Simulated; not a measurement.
**Which isomer of C2H5B− gives these data?**

These gas-phase data were calculated for one isomer of C2H5B− at PBE0-D3(BJ)/def2-SVPD (harmonic, unscaled wavenumbers; equilibrium rotational constants with average atomic masses):

* rotational constants: 47.44, 8.959, 7.536 GHz
* all wavenumbers above 1500 cm⁻¹: 3129, 3126, 3059, 3052, 2345

Candidates:

(1) the doublet with the links of `[BH3-][C]=C`
(2) the doublet with the links of `[BH2-]=C[CH2]`
(3) the doublet with the links of `[CH2][BH-]=C`

Task: Which candidate do the data belong to?

Result: Candidate (3). 4 modes lie between 2750 and 3290 cm⁻¹, one for each C–H bond, while (1) has 2, (2) has 3.

The same quantities for all candidates:

|  | rotational constants (GHz) | wavenumbers above 1500 cm⁻¹ | E above the lowest, PBE0-D3(BJ)/def2-SVPD (kcal/mol) |
| --- | --- | --- | --- |
| (1) | 73.92, 7.716, 7.407 | 3039, 2953, 2325, 2312, 2223, 1696 | 17.7 |
| (2) | 53.26, 9.382, 7.977 | 3172, 3091, 3033, 2436, 2399 | 0.0 |
| (3) | 47.44, 8.959, 7.536 | 3129, 3126, 3059, 3052, 2345 | 3.6 |

Harmonic stretches to hydrogen usually lie a few per cent above observed fundamentals. Each candidate is one conformer. Open shells are spin-unrestricted. Programs: an electronic-structure code.

Time and hardware: 6 timed runs behind this (inputs of 8 atoms) took 40 s to 2.3 min of wall time each (median 1.9 min), on 2 threads of Intel Xeon at 2.5 GHz (Skylake/Cascade Lake). Launch command: `dft run input.yaml --threads 2 --pin off --max-ram 4350MiB --events-out events.jsonl --progress --plain --runs-dir runs`. The hosts were shared, and the program was a development build.
